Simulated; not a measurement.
Input:

Input:
```yaml
crystal:
  periodic: [false, false, false]
  atoms:
    - {symbol: N, position_ang: [-0.00000000, 0.00000000, 0.00000000]}
    - {symbol: H, position_ang: [0.01428541, 0.96188359, -0.35397200]}
    - {symbol: H, position_ang: [0.83339821, -0.49769460, -0.32934452]}
    - {symbol: H, position_ang: [-0.84032710, -0.47735428, -0.34161902]}
    - {symbol: H, position_ang: [-0.00735652, 0.01316529, 1.02493554]}
basis:
  gaussian:
    orbitals: STO-3G
hamiltonian:
  xc: {name: PBE0}
total_charge: 1
```

Predict the final energy.

-56.14285 Eh (PBE0/STO-3G). The basis has 9 functions.
